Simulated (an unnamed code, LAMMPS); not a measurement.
**Corundum (α-Al2O3), bulk modulus**

Reference value: 254 GPa (measured, 298 K, copied from a table, unchecked, not corrected to a static lattice, with K' = 4.34, sources range from 239 to 254; as tabulated in BurnMan's mineral tables).

Problem. What do ionic model lewis1985b, LDA, PBE, PBEsol, r²SCAN give, and how far is each from the reference?

Solution. 
```json
[
 {"level (code)": "ionic model lewis1985b (shell model, LAMMPS)", "value (GPa)": "341", "cell (Å³/atom)": "7.99", "difference (%)": "+34"},
 {"level (code)": "LDA (unnamed code)", "value (GPa)": "257", "cell (Å³/atom)": "8.32", "difference (%)": "+1.2"},
 {"level (code)": "PBE (unnamed code)", "value (GPa)": "230", "cell (Å³/atom)": "8.76", "difference (%)": "-9.4"},
 {"level (code)": "PBEsol (unnamed code)", "value (GPa)": "242", "cell (Å³/atom)": "8.56", "difference (%)": "-4.7"},
 {"level (code)": "r²SCAN (unnamed code)", "value (GPa)": "256", "cell (Å³/atom)": "8.49", "difference (%)": "+0.8"}
]
```

Leaving aside ionic model lewis1985b, which can be fitted to such values or carry a doubt: The reference is not for a static lattice or low temperature, so close values are not ranked against it.

The reference has no zero-point or thermal correction, while the calculations are for a static lattice, so the differences are not the levels' errors alone. A static lattice is as a rule stiffer than a warm one, by over a tenth in soft solids.  Each level is taken at its own relaxed cell. Cutoffs differ between the levels. The unnamed code's density-functional and Hartree–Fock values are scalar-relativistic unless marked +SOC, with PAW data made under PBE.

Empirical potentials (ionic model lewis1985b) are fitted to chosen data, which need not cover the solid at hand: agreement can be built in, and what lay outside the fit can be far off.

Differences are worked out from the printed values.

The unnamed code is a program for electronic structure.
